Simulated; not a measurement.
# wB97X/6-311+G(d,p) run of C2H4F2 (1,1-difluoroethane)

Aim: the energy change on altering one bond length of C2H4F2 (1,1-difluoroethane) at wB97X/6-311+G**, from 2 runs. 

Program for the calculation: unnamed code.

55 further runs of the same task are left out: 55 set aside as unsound or not needed.

**1. The structure to begin with**

C2H4F2 has 8 atoms, charge 0, and is taken as a singlet. SMILES: `CC(F)F`. The shape is that of a PBE0-D4/def2-TZVP optimisation.

Bond lengths: C1–C2 1.497 Å, C2–F3 1.361 Å, C2–F4 1.361 Å, C1–H5 1.091 Å, C1–H6 1.091 Å, C1–H7 1.090 Å, C2–H8 1.095 Å. Some angles: C1–C2–F3 110.3°, C1–C2–F4 110.3°, F3–C2–F4 107.0°, C1–C2–H8 114.0°, F3–C2–H8 107.5°, F4–C2–H8 107.5°, C2–C1–H5 109.4°, C2–C1–H6 109.9°, C2–C1–H7 109.9°, H5–C1–H6 109.3°.

**2. The energy at wB97X/6-311+G(d,p)**

Input file job.yaml:

```yaml
crystal:
  periodic: [false, false, false]
  atoms:
    - {symbol: C, position_ang: [0.003300, 0.777600, 0.023300]}
    - {symbol: C, position_ang: [-0.052000, -0.718200, -0.008200]}
    - {symbol: F, position_ang: [0.925500, -1.243400, 0.779100]}
    - {symbol: F, position_ang: [0.168200, -1.172100, -1.271900]}
    - {symbol: H, position_ang: [0.981400, 1.111900, -0.325400]}
    - {symbol: H, position_ang: [-0.157200, 1.132800, 1.041800]}
    - {symbol: H, position_ang: [-0.771000, 1.190600, -0.624000]}
    - {symbol: H, position_ang: [-1.006100, -1.136400, 0.329500]}
basis:
  gaussian: {orbitals: 6-311+G_st__st_.json}
hamiltonian: {xc: {name: wB97X}}
accuracy: high
output: {orbitals: {seedname: orbitals}}
```

The basis set 6-311+G** is read from a file made from the Basis Set Exchange's data (not shown).

Run with:

```
$ dft run job.yaml --threads 1 --pin off --max-ram 3480MiB --events-out events.jsonl --progress --plain --runs-dir runs
```

The program printed:

```text
Warning: RAYON_NUM_THREADS=1 ignored (pool sized by the plan → 1); use --threads N
Functional definition: wB97X
  name "wB97X"
  parameter omega = 0.3/bohr
  parameter cx = 0.157706
  parameter cx1 = 0.726479
  parameter cx2 = 1.04760
  parameter cx3 = -5.70635
  parameter cx4 = 13.2794
  parameter css1 = -4.33879
  parameter css2 = 18.2308
  parameter css3 = -31.7430
  parameter css4 = 17.2901
  parameter cos1 = 2.37031
  parameter cos2 = -11.3995
  parameter cos3 = 6.58405
  parameter cos4 = -3.78132
  exchange = spin_sum(e_x_unif_sr(omega)*poly(b97_u_x, 1 - cx, cx1, cx2, cx3, cx4)) + cx*exact_x_sr(omega)
      + exact_x_lr(omega)
  correlation = spin_sum(e_c_pw_same_spin*poly(b97_u_same, 1, css1, css2, css3, css4))
      + integral(e_c_pw_opposite_spin*poly(b97_u_opposite, 1, cos1, cos2, cos3, cos4))
2216 factors; integrals over basis functions are off by at most 3.7e-9 eV
375 factors; integrals over basis functions are off by at most 2.4e-9 eV
mean field evaluation 1: about -7570.7110 eV, gradient 4.2e1 eV
mean field evaluation 2: about -7571.9789 eV, gradient 3.6e1 eV
mean field evaluation 4: about -7573.7622 eV, gradient 1.5e0 eV
mean field evaluation 8: about -7573.8689 eV, gradient 8.9e-2 eV
mean field evaluation 16: about -7573.8689 eV, gradient 4.2e-5 eV
mean field -7573.86888156 eV, -278.3345476447 hartree, gradient 8.4e-8 eV, S^2 0.000000; 0 other end points of the search recorded, 0 dependent functions left out
reference -7573.86887656 eV, -278.3345474607 hartree; 17, 17 occupied and 95, 95 virtual orbitals, 2216 factors
Total energy: -7573.86887656 eV, -278.3345474607 hartree
```

Run time: 28 s. Hardware: 1 thread of Arm Neoverse V1, shared host; peak memory 0.57 GiB.

**3. The distorted shape at the same level**

Input file run.yaml:

```yaml
crystal:
  periodic: [false, false, false]
  atoms:
    - {symbol: C, position_ang: [0.480309, 0.986682, -0.145536]}
    - {symbol: C, position_ang: [0.425009, -0.509118, -0.177036]}
    - {symbol: F, position_ang: [1.402509, -1.034318, 0.610264]}
    - {symbol: F, position_ang: [0.645209, -0.963018, -1.440736]}
    - {symbol: H, position_ang: [1.458409, 1.320982, -0.494236]}
    - {symbol: H, position_ang: [0.319809, 1.341882, 0.872964]}
    - {symbol: H, position_ang: [-0.293991, 1.399682, -0.792836]}
    - {symbol: H, position_ang: [-1.006100, -1.136400, 0.329500]}
basis:
  gaussian:
    orbitals: 6-311+G_st__st_.json
hamiltonian:
  xc: {name: wB97X}
accuracy: high
output:
  orbitals: {seedname: orbitals}
```

The basis set 6-311+G** is read from a file made from the Basis Set Exchange's data (not shown).

Run with:

```
$ dft run run.yaml --threads 1 --pin off --max-ram 3480MiB --events-out events.jsonl --progress --plain --runs-dir runs
```

The program printed:

```text
Warning: RAYON_NUM_THREADS=1 ignored (pool sized by the plan → 1); use --threads N
Functional definition: wB97X
  name "wB97X"
  parameter omega = 0.3/bohr
  parameter cx = 0.157706
  parameter cx1 = 0.726479
  parameter cx2 = 1.04760
  parameter cx3 = -5.70635
  parameter cx4 = 13.2794
  parameter css1 = -4.33879
  parameter css2 = 18.2308
  parameter css3 = -31.7430
  parameter css4 = 17.2901
  parameter cos1 = 2.37031
  parameter cos2 = -11.3995
  parameter cos3 = 6.58405
  parameter cos4 = -3.78132
  exchange = spin_sum(e_x_unif_sr(omega)*poly(b97_u_x, 1 - cx, cx1, cx2, cx3, cx4)) + cx*exact_x_sr(omega)
      + exact_x_lr(omega)
  correlation = spin_sum(e_c_pw_same_spin*poly(b97_u_same, 1, css1, css2, css3, css4))
      + integral(e_c_pw_opposite_spin*poly(b97_u_opposite, 1, cos1, cos2, cos3, cos4))
2228 factors; integrals over basis functions are off by at most 3.8e-9 eV
385 factors; integrals over basis functions are off by at most 2.6e-9 eV
mean field evaluation 1: about -7568.3522 eV, gradient 4.3e1 eV
mean field evaluation 2: about -7569.5115 eV, gradient 4.0e1 eV
mean field evaluation 4: about -7571.6891 eV, gradient 1.5e0 eV
mean field evaluation 8: about -7571.7925 eV, gradient 5.9e-2 eV
mean field evaluation 16: about -7571.7925 eV, gradient 9.4e-6 eV
mean field -7571.79247682 eV, -278.2582411778 hartree, gradient 4.6e-8 eV, S^2 0.000000; 0 other end points of the search recorded, 0 dependent functions left out
reference -7571.79247190 eV, -278.2582409971 hartree; 17, 17 occupied and 95, 95 virtual orbitals, 2228 factors
Total energy: -7571.79247190 eV, -278.2582409971 hartree
```

Wall time 30 s (1 thread of Arm Neoverse V1, shared host); peak memory 0.57 GiB.

**4. What came out**

Level: wB97X/6-311+G**.

| quantity | value |
| --- | --- |
| first shape: total energy | -278.33455 Eh |
| first shape: HOMO energy | -12.30 eV |
| first shape: LUMO energy | 2.06 eV |
| first shape: HOMO–LUMO gap | 14.36 eV |
| distorted shape: total energy | -278.25824 Eh |
| distorted shape: HOMO energy | -11.20 eV |
| distorted shape: LUMO energy | 1.26 eV |
| distorted shape: HOMO–LUMO gap | 12.46 eV |
| energy change with the C2–H8 bond stretched from 1.095 to 1.643 Å | 2.076 eV |

What this shows: With the C2–H8 bond stretched from 1.095 to 1.643 Å the energy rises by 2.08 eV (48 kcal/mol). The first shape isn't relaxed at this level, so the change isn't measured from a minimum.
